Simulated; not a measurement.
Species: C₂H₄O₂, charge 0, singlet. C2H4O2 (methyl formate, SMILES COC=O).
B3LYP-D3(BJ)/def2-TZVP minimum from the program:
```
O
C 1 1.3374
O 2 1.1990 1 125.87
H 2 1.0980 3 125.01 1 -180.00
C 1 1.4400 2 115.72 4 180.00
H 5 1.0858 1 105.58 2 -180.00
H 5 1.0891 6 110.74 1 119.38
H 5 1.0891 6 110.74 7 121.24
```
Charge 0, spin multiplicity 1.

Total energies in hartree. Open shells are spin-unrestricted; no spin-orbit coupling. Correlated methods leave the cores frozen. No relativity. For partners of very few electrons the exact lower level stands in for a higher one.

```tsv
species	HF/cc-pVTZ	CCSD(T)/cc-pVTZ	HF/cc-pVQZ	CCSD(T)/cc-pVQZ	CCSD(T)/cc-pVDZ	CCSDT(Q)/cc-pVDZ
1: C2H4O2 (SMILES COC=O)	-227.87667	-228.72616	-227.89377	-228.79724	-228.49069	-228.49325
2: C (triplet)	-37.69157	-37.78076	-37.69331	-37.78654	-37.76038	-37.76071
3: O (triplet)	-74.81176	-74.97396	-74.81729	-74.99357	-74.90995	-74.91013
4: H (doublet)	-0.49981	-0.49981	-0.49995	-0.49995	-0.49928	-0.49928
```

### Question
Work out the enthalpy of formation at 298 K (by atomisation, with harmonic B3LYP-D3(BJ) thermal terms and the atoms' measured values of the G2/97 table; no spin-orbit terms) in kcal/mol: take Hartree-Fock from cc-pVQZ, extrapolate the CCSD(T) correlation energy as X^-3 (X = 3, 4), and add CCSDT(Q) - CCSD(T) in cc-pVDZ. The further terms named in the bracket sum to +1.11565 hartree. 1 hartree = 627.51 kcal/mol.

### Answer

Species 1: correlation (64·(-0.90347) - 27·(-0.84949))/37 = -0.94286; step -0.00256; E1 = -227.89377 + (-0.94286) + (-0.00256) = -228.83919
Species 2: correlation (64·(-0.09323) - 27·(-0.08919))/37 = -0.09618; step -0.00033; E2 = -37.69331 + (-0.09618) + (-0.00033) = -37.78982
Species 3: correlation (64·(-0.17628) - 27·(-0.16220))/37 = -0.18655; step -0.00018; E3 = -74.81729 + (-0.18655) + (-0.00018) = -75.00402
Species 4: correlation (64·(0.00000) - 27·(0.00000))/37 = 0.00000; step +0.00000; E4 = -0.49995 + (0.00000) + (+0.00000) = -0.49995
+1·E1 -2·E2 -2·E3 -4·E4 +1.11565 = -0.13606 hartree = -85.4 kcal/mol. Measured: -85.5 kcal/mol, -357.8 kJ/mol (Active Thermochemical Tables 1.112 (ions: stationary electron), as tabulated in the package chemicals); atomic spin-orbit terms, which the calculations lack, would raise the computed values. The composite differs from it by +0.1 kcal/mol; core, relativistic and spin-orbit terms are not in it.
